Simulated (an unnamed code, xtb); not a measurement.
Pulling on the C1–C2 bond in C2H2 (SMILES C#C) (multiplicity 1 held, fragments rigid). Energies count from the point at 1.197 Å.
Geometry at that point (charge 0, multiplicity 1):
```xyz
4

C      0.0000     0.0000    -0.5984
C      0.0000     0.0000     0.5984
H      0.0000     0.0000    -1.6611
H      0.0000     0.0000     1.6611
```

R- and RO- levels are restricted; in cc, def2 and unpolarised 6-31G sets they are followed outwards from rest. Unrestricted levels (U-) break spin symmetry where that is lower. Left out are points that failed, MP2 points that dive below the minimum, coupled-cluster points behind a jump of the amplitudes or a sharp parting from full CI or MRCI, small-basis points behind a change of solution, and semi-empirical points at long bonds. Levels need not reach the same state.

Correlated levels freeze the cores.

Codes used: unnamed code; xtb for the GFN methods. Each number belongs to the level named beside it. The GFN methods have no spin term and hold the electronic entropy of 300 K.

Energies in kJ/mol.

```
R (Å)  GFN2-xTB  U-HF/cc-pVDZ  U-MP2/cc-pVDZ  R-SCS-MP2/cc-pVDZ  U-SCS-MP2/cc-pVDZ
-----  --------  ------------  -------------  -----------------  -----------------
0.957       518           525            610                607                607
1.077        97            99            144                142                142
1.197         0             0              0                  0                  0
1.316        67            62            119                 26                125
1.436       209           161            294                133                304
1.616       467           322            517                340                530
1.795       719           463            701                533                717
2.094      1059           610            912                736                931
2.394      1171           666            999                767               1020
2.753      1168           686           1031                602               1052
3.231      1173           692           1041           left out               1063
3.830      1173           693           1044           left out               1065
```

Doubts at one or more of the structures used: a spin-contaminated determinant (U-HF/cc-pVDZ, U-MP2/cc-pVDZ, U-SCS-MP2/cc-pVDZ); a restricted determinant that unrestricted orbitals would lower (R-SCS-MP2/cc-pVDZ).
